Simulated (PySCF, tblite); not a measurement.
Rigid-rotor lines calculated for a species of formula C4H9NO (commonest isotopes; PBE0/pcSseg-1 in PySCF (dipole) on a GFN2-xTB geometry, gas phase), labelled J(Ka,Kc):

```tsv
transition	MHz
2(1,1) ← 1(1,0)	8004.2
2(0,2) ← 1(0,1)	7669.8
2(1,2) ← 1(1,1)	7356.6
1(1,1) ← 0(0,0)	11089.3
1(0,1) ← 0(0,0)	3840.2
```

Problem. Find the rotational constants.

Solution. 1(0,1) ← 0(0,0) is B + C, 2(1,1) ← 1(1,0) is 3B + C and 2(1,2) ← 1(1,1) is B + 3C, so B − C is half the difference of the last two, 323.8 MHz. 1(1,1) ← 0(0,0) is A + C. A = 9331.1, B = 2082.0, C = 1758.2 MHz.

Problem. What moments of inertia, asymmetry and inertial defect follow?

Solution. I = 505379 MHz·u·Å² over each constant: Ia = 54.16, Ib = 242.74, Ic = 287.44 u·Å²; κ = (2B − A − C)/(A − C) = -0.914 (near-prolate asymmetric top); Δ = Ic − Ia − Ib = -9.46 u·Å².

Problem. Which dipole components do these lines need?

Solution. μa and μb (a-type: ΔKa even, ΔKc odd; b-type: both odd). The calculation gives |μa| = 1.06 D, |μb| = 3.53 D, |μc| = 0.00 D.

Problem. Where do these fall, and of which type are they? 3(0,3) ← 2(1,2); 3(2,1) ← 2(1,2); 3(2,2) ← 2(1,1); 3(3,1) ← 2(2,0); 2(1,1) ← 2(1,2); 2(1,1) ← 2(0,2); 3(1,2) ← 3(1,3); 3(1,2) ← 3(0,3); 3(1,3) ← 2(0,2); 2(2,0) ← 2(1,1); 3(1,2) ← 2(1,1).

Solution. 
```json
{"transition": "2(1,1) ← 2(1,2)", "MHz": "971", "type": "a", "branch": "Q"}
{"transition": "3(1,2) ← 3(1,3)", "MHz": "1943", "type": "a", "branch": "Q"}
{"transition": "3(0,3) ← 2(1,2)", "MHz": "4542", "type": "b", "branch": "R"}
{"transition": "2(1,1) ← 2(0,2)", "MHz": "7907", "type": "b", "branch": "Q"}
{"transition": "3(1,2) ← 3(0,3)", "MHz": "8429", "type": "b", "branch": "Q"}
{"transition": "3(1,2) ← 2(1,1)", "MHz": "12000", "type": "a", "branch": "R"}
{"transition": "3(1,3) ← 2(0,2)", "MHz": "17964", "type": "b", "branch": "R"}
{"transition": "2(2,0) ← 2(1,1)", "MHz": "21758", "type": "b", "branch": "Q"}
{"transition": "3(2,2) ← 2(1,1)", "MHz": "33268", "type": "b", "branch": "R"}
{"transition": "3(2,1) ← 2(1,2)", "MHz": "34292", "type": "b", "branch": "R"}
{"transition": "3(3,1) ← 2(2,0)", "MHz": "48572", "type": "b", "branch": "R"}
```

Problem. Which structure gave them?

Solution. `CNC(=O)CC` (N-methylpropionamide), point group Cs. Three constants can't fix a structure by themselves; this is the one that was computed:
```
atom  x, y, z in Å
C1    -2.398    0.337   -0.242
C2    -1.147   -0.496   -0.485
C3     0.115    0.276   -0.125
O4     0.120    1.407    0.305
N5     1.252   -0.434   -0.332
C6     2.563    0.099   -0.055
H7    -3.291   -0.233   -0.486
H8    -2.373    1.236   -0.853
H9    -2.444    0.642    0.800
H10   -1.086   -0.789   -1.536
H11   -1.179   -1.408    0.118
H12    1.195   -1.371   -0.697
H13    3.083   -0.512    0.685
H14    3.163    0.150   -0.965
H15    2.423    1.104    0.340
```

The values belong to one conformer (point group Cs) with, in the numbering `[CH3:1][CH2:2][C:3](=[O:4])[NH:5][CH3:6]`, C1–C2–C3–O4 0°, C2–C3–N5–C6 180°. Its GFN2-xTB frequencies are all real (lowest 22 cm⁻¹). No vibrational averaging or centrifugal distortion is included, and the geometry carries the error of its method. A rigid rotor knows nothing of internal rotation, which can split or shift real lines. Quadrupole hyperfine structure (14N) is left out.

The run took 16 s wall on one thread of an Arm Neoverse V1, shared host. This is the PBE0/pcSseg-1 job that gave the dipole, with the shieldings it also computed.
